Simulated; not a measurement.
Molecule: C2H4Cl, charge 0, multiplicity 2. SMILES: C[CH]Cl
Geometry: optimised at B3LYP-D3(BJ)/def2-TZVP.

Wanted: enthalpy of formation at 298 K, in kcal/mol. Conventions: frozen cores in correlated levels; open shells spin-unrestricted; six Cartesian d functions in 6-31G* and its kin unless marked 5d; dispersion terms only where a functional's name holds one; non-relativistic; no spin-orbit coupling. CBS marks a two-point X^-3 extrapolation of the correlation energy; Hartree-Fock from the larger set. The bracket is a focal-point correction in the basis named. Ab initio and DFT rows: single points at B3LYP-D3(BJ) geometries, with unscaled harmonic terms from B3LYP/6-31G* at its own minima, enthalpies of formation by atomisation with measured atoms.

```
species  coefficient  E at B3LYP/6-31G*, Eh  E at wB97X-V/def2-TZVPD, Eh  H(298 K) - E, kcal/mol
-------  -----------  ------------------------------  ------------------------------------  ----------------------
C[CH]Cl           +1                      -538.76095                            -538.71294                   36.17
C atom            -2                       -37.84628                             -37.84665                       -
Cl atom           -1                      -460.13624                            -460.08005                       -
H atom            -4                        -0.50027                              -0.50049                       -
```

The atoms take no thermal term, since their enthalpies of formation at 0 K are used: the result is the sum of coefficient times E, plus the molecule's thermal term, plus number times (enthalpy of formation minus H(298) - H(0)) over the atoms. Measured values of the atoms (G2/97 table in ASE), kcal/mol:

```tsv
atom	number	enthalpy of formation of the gas at 0 K	H(298) - H(0) of the element's standard state
C	2	169.98	0.25
Cl	1	28.59	1.10
H	4	51.63	1.01
```

Coupled cluster is a level with limits of its own, used here on species with T1 under 0.025 (0.045 for open shells) and stable references: RI-MP2/CBS(cc-pV(T+d)Z,cc-pV(Q+d)Z)+[CCSD(T)-MP2]/cc-pV(T+d)Z. Value to compare with, RI-MP2/CBS(cc-pV(T+d)Z,cc-pV(Q+d)Z)+[CCSD(T)-MP2]/cc-pV(T+d)Z: 19.2 kcal/mol. 1 Eh = 627.5095 kcal/mol.

Q: Work the quantity out at each level, and compare with RI-MP2/CBS(cc-pV(T+d)Z,cc-pV(Q+d)Z)+[CCSD(T)-MP2]/cc-pV(T+d)Z.

A: 
- B3LYP/6-31G*: the sum of coefficient times E is -0.93107 Eh, or -584.26 kcal/mol; the thermal terms add 36.17; the atoms' measured terms add 569.43. Result: 21.3 kcal/mol. Its difference against RI-MP2/CBS(cc-pV(T+d)Z,cc-pV(Q+d)Z)+[CCSD(T)-MP2]/cc-pV(T+d)Z is 2.1 kcal/mol.
- wB97X-V/def2-TZVPD: the sum of coefficient times E is -0.93763 Eh, or -588.37 kcal/mol; the thermal terms add 36.17; the atoms' measured terms add 569.43. Result: 17.2 kcal/mol. Its difference against RI-MP2/CBS(cc-pV(T+d)Z,cc-pV(Q+d)Z)+[CCSD(T)-MP2]/cc-pV(T+d)Z is -2.0 kcal/mol.
